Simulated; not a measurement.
Geometry (Å), basis def2-TZVP:
```xyz
9

C      0.06625    -0.27035     1.36801
N     -0.01517     0.64544     0.11410
C      0.00633    -0.16809    -1.07002
H      0.05240     0.50574     2.20878
H     -1.00015    -0.68720     1.42042
H      0.85338     1.18884     0.13766
H      0.84554    -0.89873    -1.12693
H      0.04598     0.45745    -1.97944
H     -0.91982    -0.75173    -1.10107
```

Output of a run of the program:

```
WARN dft: RAYON_NUM_THREADS=4 ignored (pool sized by the plan → 4); use --threads N
Functional definition: B3LYP
integrals: 0.03 GiB planned
779 factors; their error is unknown
mean field: 0.41 GiB planned
mean field evaluation 1: about -3656.9745 eV, gradient 3.8e1 eV
mean field evaluation 2: about -3643.9264 eV, gradient 7.0e1 eV
mean field evaluation 4: about -3660.7823 eV, gradient 4.4e0 eV
mean field evaluation 8: about -3660.8300 eV, gradient 1.5e-1 eV
mean field evaluation 16: about -3660.8150 eV, gradient 1.7e-4 eV
mean field -3660.81497989 eV, -134.5324691216 hartree, gradient 2.2e-5 eV, S^2 0.000000; 0 other end points of the search recorded, 0 dependent functions left out
the calculation of the forces begins
reference -3660.81522169 eV, -134.5324780075 hartree; 13, 13 occupied and 116, 116 virtual orbitals, 779 factors
relax step   1: F+E_penalty+E_count = -3661.02363719 eV  Δ(F+E_penalty+E_count) = +0.000e0 eV  max|allowed force component| = 7.006e-1 eV/Å  Δτ_max = 0.0000 Å  (28 SCF iters, accepted)
these checks for a lower state are left out or cut short: starts, cluster_reference, orbital_swaps, neighbouring_geometries, increment
integrals: 0.03 GiB planned
779 factors; their error is unknown
mean field: 0.41 GiB planned
mean field -3660.84824678 eV, -134.5336916571 hartree, gradient 1.5e-5 eV, S^2 0.000000; 0 other end points of the search recorded, 0 dependent functions left out
the calculation of the forces begins
reference -3660.84848931 eV, -134.5337005700 hartree; 13, 13 occupied and 116, 116 virtual orbitals, 779 factors
relax step   2: F+E_penalty+E_count = -3661.05656656 eV  Δ(F+E_penalty+E_count) = -3.293e-2 eV  max|allowed force component| = 3.679e-1 eV/Å  Δτ_max = 0.0380 Å  (31 SCF iters, accepted)
these checks for a lower state are left out or cut short: starts, cluster_reference, orbital_swaps, neighbouring_geometries, increment
integrals: 0.03 GiB planned
779 factors; their error is unknown
mean field: 0.41 GiB planned
mean field evaluation 32: about -3660.8577 eV, gradient 1.5e-5 eV
mean field -3660.85768160 eV, -134.5340383802 hartree, gradient 1.5e-5 eV, S^2 0.000000; 0 other end points of the search recorded, 0 dependent functions left out
the calculation of the forces begins
reference -3660.85792374 eV, -134.5340472787 hartree; 13, 13 occupied and 116, 116 virtual orbitals, 779 factors
relax step   3: F+E_penalty+E_count = -3661.06653801 eV  Δ(F+E_penalty+E_count) = -9.971e-3 eV  max|allowed force component| = 8.114e-2 eV/Å  Δτ_max = 0.0426 Å  (31 SCF iters, accepted)
these checks for a lower state are left out or cut short: starts, cluster_reference, orbital_swaps, neighbouring_geometries, increment
integrals: 0.03 GiB planned
779 factors; their error is unknown
mean field: 0.41 GiB planned
mean field -3660.85900289 eV, -134.5340869367 hartree, gradient 1.3e-5 eV, S^2 0.000000; 0 other end points of the search recorded, 0 dependent functions left out
the calculation of the forces begins
reference -3660.85924532 eV, -134.5340958462 hartree; 13, 13 occupied and 116, 116 virtual orbitals, 779 factors
relax step   4: F+E_penalty+E_count = -3661.06766628 eV  Δ(F+E_penalty+E_count) = -1.128e-3 eV  max|allowed force component| = 3.716e-2 eV/Å  Δτ_max = 0.0118 Å  (32 SCF iters, accepted)
these checks for a lower state are left out or cut short: starts, cluster_reference, orbital_swaps, neighbouring_geometries, increment
integrals: 0.03 GiB planned
779 factors; their error is unknown
mean field: 0.41 GiB planned
mean field -3660.85918633 eV, -134.5340936782 hartree, gradient 1.3e-5 eV, S^2 0.000000; 0 other end points of the search recorded, 0 dependent functions left out
the calculation of the forces begins
reference -3660.85942849 eV, -134.5341025774 hartree; 13, 13 occupied and 116, 116 virtual orbitals, 779 factors
relax step   5: F+E_penalty+E_count = -3661.06786860 eV  Δ(F+E_penalty+E_count) = -2.023e-4 eV  max|allowed force component| = 1.969e-2 eV/Å  Δτ_max = 0.0153 Å  (31 SCF iters, accepted)
these checks for a lower state are left out or cut short: starts, cluster_reference, orbital_swaps, neighbouring_geometries, increment
integrals: 0.03 GiB planned
779 factors; their error is unknown
[...]
mean field: 0.41 GiB planned
mean field -3660.87031616 eV, -134.5345026918 hartree, gradient 2.5e-5 eV, S^2 0.000000; 0 other end points of the search recorded, 0 dependent functions left out
the calculation of the forces begins
reference -3660.87055956 eV, -134.5345116366 hartree; 13, 13 occupied and 116, 116 virtual orbitals, 779 factors
relax step  15: F+E_penalty+E_count = -3661.07621043 eV  Δ(F+E_penalty+E_count) = -4.807e-3 eV  max|allowed force component| = 2.119e-1 eV/Å  Δτ_max = 0.0975 Å  (31 SCF iters, accepted)
these checks for a lower state are left out or cut short: starts, cluster_reference, orbital_swaps, neighbouring_geometries, increment
integrals: 0.03 GiB planned
779 factors; their error is unknown
mean field: 0.41 GiB planned
mean field -3660.88163946 eV, -134.5349188156 hartree, gradient 1.8e-5 eV, S^2 0.000000; 0 other end points of the search recorded, 0 dependent functions left out
the calculation of the forces begins
reference -3660.88188102 eV, -134.5349276925 hartree; 13, 13 occupied and 116, 116 virtual orbitals, 779 factors
relax step  16: F+E_penalty+E_count = -3661.08771098 eV  Δ(F+E_penalty+E_count) = -1.150e-2 eV  max|allowed force component| = 3.085e-1 eV/Å  Δτ_max = 0.0989 Å  (31 SCF iters, accepted)
these checks for a lower state are left out or cut short: starts, cluster_reference, orbital_swaps, neighbouring_geometries, increment
integrals: 0.03 GiB planned
779 factors; their error is unknown
mean field: 0.41 GiB planned
mean field evaluation 128: about -3660.8943 eV, gradient 7.0e-3 eV
mean field -3660.89432086 eV, -134.5353848485 hartree, gradient 2.6e-5 eV, S^2 0.000000; 0 other end points of the search recorded, 0 dependent functions left out
the calculation of the forces begins
reference -3660.89455615 eV, -134.5353934951 hartree; 13, 13 occupied and 116, 116 virtual orbitals, 779 factors
relax step  17: F+E_penalty+E_count = -3661.09953730 eV  Δ(F+E_penalty+E_count) = -1.183e-2 eV  max|allowed force component| = 5.198e-1 eV/Å  Δτ_max = 0.1463 Å  (29 SCF iters, accepted)
these checks for a lower state are left out or cut short: starts, cluster_reference, orbital_swaps, neighbouring_geometries, increment
integrals: 0.03 GiB planned
779 factors; their error is unknown
mean field: 0.41 GiB planned
mean field -3660.93150385 eV, -134.5367512981 hartree, gradient 1.5e-5 eV, S^2 0.000000; 0 other end points of the search recorded, 0 dependent functions left out
the calculation of the forces begins
reference -3660.93173437 eV, -134.5367597696 hartree; 13, 13 occupied and 116, 116 virtual orbitals, 779 factors
relax step  18: F+E_penalty+E_count = -3661.13678868 eV  Δ(F+E_penalty+E_count) = -3.725e-2 eV  max|allowed force component| = 3.410e-1 eV/Å  Δτ_max = 0.2000 Å  (30 SCF iters, accepted)
these checks for a lower state are left out or cut short: starts, cluster_reference, orbital_swaps, neighbouring_geometries, increment
integrals: 0.03 GiB planned
779 factors; their error is unknown
mean field: 0.41 GiB planned
mean field -3660.96687331 eV, -134.5380511016 hartree, gradient 9.5e-6 eV, S^2 0.000000; 0 other end points of the search recorded, 0 dependent functions left out
the calculation of the forces begins
reference -3660.96710595 eV, -134.5380596510 hartree; 13, 13 occupied and 116, 116 virtual orbitals, 779 factors
relax step  19: F+E_penalty+E_count = -3661.17303982 eV  Δ(F+E_penalty+E_count) = -3.625e-2 eV  max|allowed force component| = 4.421e-1 eV/Å  Δτ_max = 0.2000 Å  (30 SCF iters, accepted)
these checks for a lower state are left out or cut short: starts, cluster_reference, orbital_swaps, neighbouring_geometries, increment
integrals: 0.03 GiB planned
779 factors; their error is unknown
mean field: 0.41 GiB planned
mean field -3660.98255419 eV, -134.5386273634 hartree, gradient 9.4e-6 eV, S^2 0.000000; 0 other end points of the search recorded, 0 dependent functions left out
the calculation of the forces begins
reference -3660.98278788 eV, -134.5386359515 hartree; 13, 13 occupied and 116, 116 virtual orbitals, 779 factors
relax step  20: F+E_penalty+E_count = -3661.19001795 eV  Δ(F+E_penalty+E_count) = -1.698e-2 eV  max|allowed force component| = 4.881e-1 eV/Å  Δτ_max = 0.2000 Å  (30 SCF iters, accepted)
these checks for a lower state are left out or cut short: starts, cluster_reference, orbital_swaps, neighbouring_geometries, increment
integrals: 0.03 GiB planned
779 factors; their error is unknown
mean field: 0.41 GiB planned
mean field -3660.99731988 eV, -134.5391699926 hartree, gradient 1.3e-5 eV, S^2 0.000000; 0 other end points of the search recorded, 0 dependent functions left out
the calculation of the forces begins
reference -3660.99755417 eV, -134.5391786024 hartree; 13, 13 occupied and 116, 116 virtual orbitals, 779 factors
relax step  21: F+E_penalty+E_count = -3661.20433410 eV  Δ(F+E_penalty+E_count) = -1.432e-2 eV  max|allowed force component| = 1.227e-1 eV/Å  Δτ_max = 0.0375 Å  (31 SCF iters, accepted)
these checks for a lower state are left out or cut short: starts, cluster_reference, orbital_swaps, neighbouring_geometries, increment
integrals: 0.03 GiB planned
779 factors; their error is unknown
mean field: 0.41 GiB planned
mean field evaluation 160: about -3661.0119 eV, gradient 3.2e-3 eV
mean field -3660.99854269 eV, -134.5392149298 hartree, gradient 1.2e-5 eV, S^2 0.000000; 0 other end points of the search recorded, 0 dependent functions left out
the calculation of the forces begins
reference -3660.99877634 eV, -134.5392235165 hartree; 13, 13 occupied and 116, 116 virtual orbitals, 779 factors
relax step  22: F+E_penalty+E_count = -3661.20608288 eV  Δ(F+E_penalty+E_count) = -1.749e-3 eV  max|allowed force component| = 6.830e-2 eV/Å  Δτ_max = 0.0241 Å  (31 SCF iters, accepted)
these checks for a lower state are left out or cut short: starts, cluster_reference, orbital_swaps, neighbouring_geometries, increment
integrals: 0.03 GiB planned
779 factors; their error is unknown
mean field: 0.41 GiB planned
mean field -3660.99769706 eV, -134.5391838536 hartree, gradient 1.2e-5 eV, S^2 0.000000; 0 other end points of the search recorded, 0 dependent functions left out
the calculation of the forces begins
reference -3660.99793068 eV, -134.5391924391 hartree; 13, 13 occupied and 116, 116 virtual orbitals, 779 factors
relax step  23: F+E_penalty+E_count = -3661.20505625 eV  Δ(F+E_penalty+E_count) = +1.027e-3 eV  max|allowed force component| = 1.832e-1 eV/Å  Δτ_max = 0.0274 Å  (30 SCF iters, rejected (line search))
these checks for a lower state are left out or cut short: starts, cluster_reference, orbital_swaps, neighbouring_geometries, increment
integrals: 0.03 GiB planned
779 factors; their error is unknown
mean field: 0.41 GiB planned
mean field -3660.99895124 eV, -134.5392299438 hartree, gradient 1.2e-5 eV, S^2 0.000000; 0 other end points of the search recorded, 0 dependent functions left out
the calculation of the forces begins
reference -3660.99918487 eV, -134.5392385298 hartree; 13, 13 occupied and 116, 116 virtual orbitals, 779 factors
relax step  24: F+E_penalty+E_count = -3661.20648340 eV  Δ(F+E_penalty+E_count) = -4.005e-4 eV  max|allowed force component| = 6.508e-3 eV/Å  Δτ_max = 0.0133 Å  (32 SCF iters, accepted)
these checks for a lower state are left out or cut short: starts, cluster_reference, orbital_swaps, neighbouring_geometries, increment
integrals: 0.03 GiB planned
779 factors; their error is unknown
mean field: 0.41 GiB planned
mean field -3660.99893763 eV, -134.5392294435 hartree, gradient 1.2e-5 eV, S^2 0.000000; 0 other end points of the search recorded, 0 dependent functions left out
the calculation of the forces begins
reference -3660.99917122 eV, -134.5392380278 hartree; 13, 13 occupied and 116, 116 virtual orbitals, 779 factors
relax step  25: F+E_penalty+E_count = -3661.20651487 eV  Δ(F+E_penalty+E_count) = -3.147e-5 eV  max|allowed force component| = 3.139e-3 eV/Å  Δτ_max = 0.0081 Å  (32 SCF iters, accepted)
these checks for a lower state are left out or cut short: starts, cluster_reference, orbital_swaps, neighbouring_geometries, increment
integrals: 0.03 GiB planned
779 factors; their error is unknown
mean field: 0.41 GiB planned
mean field evaluation 192: about -3660.9989 eV, gradient 1.2e-5 eV
mean field -3660.99893203 eV, -134.5392292378 hartree, gradient 1.2e-5 eV, S^2 0.000000; 0 other end points of the search recorded, 0 dependent functions left out
the calculation of the forces begins
reference -3660.99916559 eV, -134.5392378212 hartree; 13, 13 occupied and 116, 116 virtual orbitals, 779 factors
relax step  26: F+E_penalty+E_count = -3661.20651697 eV  Δ(F+E_penalty+E_count) = -2.098e-6 eV  max|allowed force component| = 1.365e-3 eV/Å  Δτ_max = 0.0007 Å  (32 SCF iters, accepted)
integrals: 0.03 GiB planned
779 factors; their error is unknown
mean field: 0.41 GiB planned
mean field -3660.99893203 eV, -134.5392292378 hartree, gradient 1.2e-5 eV, S^2 0.000000; 1 other end points of the search recorded, 0 dependent functions left out
the calculation of the forces begins
reference -3660.99916559 eV, -134.5392378212 hartree; 13, 13 occupied and 116, 116 virtual orbitals, 779 factors
Total energy: -3661.20675053 eV, -134.5468664270 hartree
Atom 0 at    -0.380343    -0.310250     1.285749 Å, force    -0.000450    -0.001010     0.000260 eV/Å
Atom 1 at    -0.323772     0.539880     0.080653 Å, force     0.000278     0.001365    -0.000704 eV/Å
Atom 2 at     0.109457    -0.187728    -1.089964 Å, force    -0.000007    -0.000147    -0.000318 eV/Å
Atom 3 at     0.624946    -0.375238     1.765154 Å, force     0.000336     0.000143     0.000363 eV/Å
Atom 4 at    -1.042938     0.177461     2.021754 Å, force    -0.000025     0.000255     0.000262 eV/Å
Atom 5 at     0.287361     1.363316     0.157509 Å, force    -0.000250    -0.000177     0.000446 eV/Å
Atom 6 at     1.098073    -0.686480    -0.987485 Å, force     0.000329    -0.000060    -0.000254 eV/Å
Atom 7 at     0.171727     0.487362    -1.964091 Å, force    -0.000054    -0.000176     0.000014 eV/Å
Atom 8 at    -0.609766    -0.986960    -1.297786 Å, force    -0.000157    -0.000193    -0.000070 eV/Å
Dipole moment:     0.394013     0.459584    -0.693712 e Å
```

Question: Write an input that produces this run.

Answer: Several could match; the one computed here: 
Input:
```yaml
crystal:
  periodic: [false, false, false]
  atoms:
    - {symbol: C, position_ang: [0.06624788, -0.27034716, 1.36801046]}
    - {symbol: N, position_ang: [-0.01516970, 0.64543593, 0.11409624]}
    - {symbol: C, position_ang: [0.00632778, -0.16809131, -1.07002448]}
    - {symbol: H, position_ang: [0.05240074, 0.50573893, 2.20877575]}
    - {symbol: H, position_ang: [-1.00014608, -0.68719785, 1.42042121]}
    - {symbol: H, position_ang: [0.85337913, 1.18883978, 0.13765982]}
    - {symbol: H, position_ang: [0.84553945, -0.89872822, -1.12693051]}
    - {symbol: H, position_ang: [0.04598250, 0.45744642, -1.97944484]}
    - {symbol: H, position_ang: [-0.91981685, -0.75173409, -1.10106974]}
basis:
  gaussian:
    orbitals: def2-TZVP
hamiltonian:
  xc: b3lyp
  dispersion: d3bj
total_charge: -1
relax: {f_tol: 0.002, max_steps: 150}
```
